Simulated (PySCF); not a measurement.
Rock-salt LiF was calculated with EOM-CCSD (PySCF, GTH pseudopotentials, Gaussian basis, TZ basis).

The same calculation (at the measured cell, 8.158 Å³/atom) with different numerical settings; throughout: k mesh 2×2×2:

```csv
run,orbitals correlated,gap over the k-points evaluated (eV),rough time
1,14,11.411,7 core-min
2,27,11.149,2 core-h
3,40,…,5 core-h
```

Problem. Some entries are withheld; supply them.

Solution. 
- 3, gap over the k-points evaluated (eV): 11.241

In the column gap over the k-points evaluated (eV) the first row differs from the last by +0.170 and the next to last by -0.092.

The last row is no converged limit: the gaps are for one 2×2×2 k mesh, with no extrapolation to an infinite crystal and no Madelung shift. That finite-size error is far larger than the changes between these rows, so none of them is EOM-CCSD's gap for bulk LiF.
